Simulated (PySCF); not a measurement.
Species: C6H5NO2.
Bonds: O1–N2 (double), N2–O3, N2–C4, C4–C5 (aromatic), C5–C6 (aromatic), C6–C7 (aromatic), C7–C8 (aromatic), C8–C9 (aromatic), C4–C9 (aromatic). Hydrogens: H10 on C5; H11 on C6; H12 on C7; H13 on C8; H14 on C9.

Level of theory: PBE0-D3(BJ)/def2-SVP geometry optimisation, gas phase in PySCF 2.14.0.

List the bond lengths, angles and torsions at this level.

```csv
bond,length (bohr),order
"O1=N2, N2–O3",2.287,double/single
N2–C4,2.780,single
"C4–C5, C4–C9",2.629,aromatic
"C5–C6, C8–C9",2.630,aromatic
"C6–C7, C7–C8",2.637,aromatic
"C5–H10, C9–H14",2.060,single
"C6–H11, C8–H13",2.064,single
C7–H12,2.064,single
```

Bonds in one row agree within 0.02 bohr and their mean is given. Orders are formal, as drawn. A selection of angles:
```csv
angle,degrees
O1–N2–O3,125.2
O1–N2–C4,117.4
N2–C4–C5,118.9
C5–C4–C9,122.4
C4–C5–C6,118.5
C5–C6–C7,120.1
C6–C7–C8,120.4
C4–C9–C8,118.5
```

Dihedral angles: O1–N2–C4–C5 179° (antiperiplanar).

Of the pairs four or more bonds apart, O1···H14 is among the closest relative to their van der Waals radii: 2.37 Å, 87 % of the sum of Bondi's values. N2 (nitro nitrogen) is planar (angles 125.2°, 117.4° and 117.4°, sum 360.0°, 0.00 Å off the plane of its three neighbours). The 9 heavy atoms lie in one plane (0.009 Å rms). The 6-membered ring C4–C5–C6–C7–C8–C9 has internal angles of 118.5° to 122.4° (sum 720°, against 720° for a flat polygon); it is planar, 0.00 Å rms from its mean plane, widest ring torsion 0°.

Point group: C2v (every atom within 0.08 Å of its image). PBE0-D3(BJ)/def2-SVP frequencies: not computed here.

The PBE0-D3(BJ)/def2-SVP geometry optimisation behind this (14 atoms in its input) took 2.6 min of wall time on one thread of Arm Neoverse V1, with a peak memory of 0.6 GiB. The host was shared, so the time is rough.
